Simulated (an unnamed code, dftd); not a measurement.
Species: CH$_{5}$Si, charge 0, doublet. CH5Si (SMILES C[SiH2], doublet).
B3LYP-D3(BJ)/def2-TZVP minimum from the unnamed code:
```xyz
7

C     -0.0008     0.0642    -1.2011
Si     0.0002     0.0478     0.6809
H      0.0023    -0.9574    -1.5919
H     -0.8865     0.5712    -1.5864
H      0.8811     0.5770    -1.5873
H     -1.2107    -0.6263     1.2208
H      1.2161    -0.6184     1.2195
```
Charge 0, spin multiplicity 2.

Quantity: enthalpy of formation at 298 K (by atomisation, with harmonic B3LYP-D3(BJ) thermal terms and the atoms' measured values of the G2/97 table; no spin-orbit terms), in kcal/mol. Radicals and triplets start from unrestricted determinants; spin-orbit coupling is neglected. Cores are frozen in correlated methods. Rows without X2C or -DK are non-relativistic. CBS(X,Y): correlation extrapolated as X^-3, Hartree-Fock from the larger set (Q,5: extrapolated as (X+1)exp(-9√X)). A bracket is a step between two methods taken in the basis named. The functionals are non-relativistic, so their misses hold any scalar relativity. Double hybrids freeze cores in their MP2 part. '+ core + X2C': CCSD(T) terms for core correlation (cc-pwCVTZ, 1s frozen past Ne) and scalar relativity (cc-pVTZ-DK). For partners of very few electrons the exact lower level stands in for a higher one.

```json
[
 {"level": "PBE0-D3(BJ)/def2-TZVPD", "program": "unnamed code + dftd3", "enthalpy of formation at 298 K (kcal/mol)": "33.5", "difference against the last row": "0.7"},
 {"level": "wB97X-V/def2-TZVPD", "program": "unnamed code", "enthalpy of formation at 298 K (kcal/mol)": "31.2", "difference against the last row": "-1.6"},
 {"level": "B2PLYP-D3(BJ)/def2-TZVPD", "program": "unnamed code + dftd3", "enthalpy of formation at 298 K (kcal/mol)": "38.1", "difference against the last row": "5.3"},
 {"level": "B2PLYP-D4/def2-TZVPD", "program": "unnamed code + dftd4", "enthalpy of formation at 298 K (kcal/mol)": "38.6", "difference against the last row": "5.8"},
 {"level": "MP2/cc-pV(T+d)Z", "program": "unnamed code", "enthalpy of formation at 298 K (kcal/mol)": "46.5", "difference against the last row": "13.7"},
 {"level": "MP2/CBS(aug-cc-pV(T+d)Z,aug-cc-pV(Q+d)Z)", "program": "unnamed code", "enthalpy of formation at 298 K (kcal/mol)": "34.3", "difference against the last row": "1.5"},
 {"level": "MP2/CBS(cc-pV(T+d)Z,cc-pV(Q+d)Z)", "program": "unnamed code", "enthalpy of formation at 298 K (kcal/mol)": "34.4", "difference against the last row": "1.6"},
 {"level": "CCSDT(Q)/aug-cc-pV(D+d)Z", "program": "unnamed code", "enthalpy of formation at 298 K (kcal/mol)": "65.7", "difference against the last row": "32.9"},
 {"level": "CCSDT(Q)/cc-pV(D+d)Z", "program": "unnamed code", "enthalpy of formation at 298 K (kcal/mol)": "69.7", "difference against the last row": "36.9"},
 {"level": "CCSD(T)/CBS(cc-pV(Q+d)Z,cc-pV(5+d)Z) + [CCSDT(Q) - CCSD(T)]/cc-pV(D+d)Z + core + X2C", "program": "unnamed code", "enthalpy of formation at 298 K (kcal/mol)": "32.8", "difference against the last row": "0.0"}
]
```
